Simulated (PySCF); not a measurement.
Molecule: SMILES C=CC(=O)O, C3H4O2.

Bonds (- single, = double, # triple, : aromatic): C1=C2 1.334 Å, C2-C3 1.482 Å, C3=O4 1.205 Å, C3-O5 1.340 Å. C1 carries H6, H7; C2 carries H8; O5 carries H9. H7 is cis to C3; H6 is trans to C3.

Geometry PBE0-D3(BJ)/def2-SVP throughout; GIAO in PySCF, gas phase, one conformer, non-relativistic; equivalent atoms averaged; basis pcSseg-2.

(1) How do the shifts δ (against TMS, H2O at the same level) depend on the functional? (ppm; last column core-seconds on shared hosts with different chips, so compare them loosely; the GGAs took longer than the global hybrids here, which isn't the general rule, and the cause wasn't traced)

(2) Which nucleus moves most, in ppm?

Answers

(1) 
| functional | kind | C3 | C1 | C2 | O4 | O5 | H7 | H6 | H8 | H9 | core-s |
| --- | --- | --- | --- | --- | --- | --- | --- | --- | --- | --- | --- |
| HF | Hartree–Fock | 175.0 | 150.0 | 132.3 | 366.3 | 171.6 | 7.37 | 6.44 | 6.25 | 6.03 | 19 |
| LDA | LDA | 174.8 | 151.3 | 143.7 | 404.2 | 232.9 | 7.13 | 6.25 | 6.67 | 5.95 | 41 |
| PBE | GGA | 170.2 | 144.3 | 137.2 | 390.4 | 222.8 | 7.00 | 6.10 | 6.54 | 5.75 | 54 |
| BLYP | GGA | 171.1 | 143.2 | 136.7 | 389.1 | 222.1 | 6.93 | 6.00 | 6.46 | 5.70 | 52 |
| BP86 | GGA | 169.9 | 143.9 | 136.8 | 387.4 | 220.5 | 6.98 | 6.08 | 6.50 | 5.73 | 56 |
| OPBE | GGA | 164.2 | 140.2 | 132.5 | 380.2 | 214.0 | 7.01 | 6.13 | 6.57 | 5.81 | 50 |
| KT2 | GGA | 162.7 | 135.2 | 127.7 | 363.7 | 210.8 | 6.79 | 5.91 | 6.32 | 5.54 | 53 |
| KT3 | GGA | 161.1 | 133.5 | 126.2 | 362.3 | 207.2 | 6.78 | 5.89 | 6.32 | 5.59 | 61 |
| B97-D | GGA | 166.3 | 139.4 | 132.3 | 374.3 | 212.9 | 6.91 | 6.00 | 6.42 | 5.74 | 49 |
| B3LYP | global hybrid | 173.8 | 146.4 | 137.5 | 390.6 | 210.7 | 7.03 | 6.12 | 6.43 | 5.80 | 26 |
| PBE0 | global hybrid | 173.3 | 147.7 | 137.6 | 391.3 | 208.2 | 7.12 | 6.23 | 6.49 | 5.84 | 28 |
| mPW1PW91 | global hybrid | 173.6 | 147.7 | 137.7 | 391.8 | 207.4 | 7.10 | 6.22 | 6.47 | 5.84 | 21 |
| WP04 | global hybrid | 174.7 | 145.7 | 136.2 | 386.0 | 202.0 | 6.81 | 5.93 | 6.19 | 6.01 | 20 |
| B97-2 | global hybrid | 170.3 | 144.1 | 134.5 | 381.2 | 204.3 | 7.05 | 6.15 | 6.43 | 5.81 | 17 |
| BHandHLYP | global hybrid | 176.1 | 149.2 | 136.8 | 386.9 | 195.3 | 7.17 | 6.26 | 6.37 | 5.91 | 17 |
| CAM-B3LYP | range-separated hybrid | 177.4 | 150.0 | 139.9 | 392.9 | 207.0 | 7.15 | 6.25 | 6.46 | 5.90 | 23 |
| wB97X-D | range-separated hybrid | 175.2 | 148.9 | 138.8 | 391.0 | 203.9 | 7.15 | 6.27 | 6.47 | 5.86 | 22 |
| LC-wPBE | range-separated hybrid | 180.0 | 154.3 | 142.9 | 393.7 | 202.1 | 7.27 | 6.42 | 6.55 | 5.97 | 34 |

(2) O5 (acid hydroxyl oxygen): from 171.6 ppm with HF to 232.9 ppm with LDA. The smallest spread is 0.48 ppm, at H8. Proton shifts span only some 12 ppm, so a few tenths of a ppm matter as much there as several ppm in carbon.

Hardware for the timed runs behind this: one thread of Arm Neoverse V1 (where recorded). Some machines were shared with other jobs.
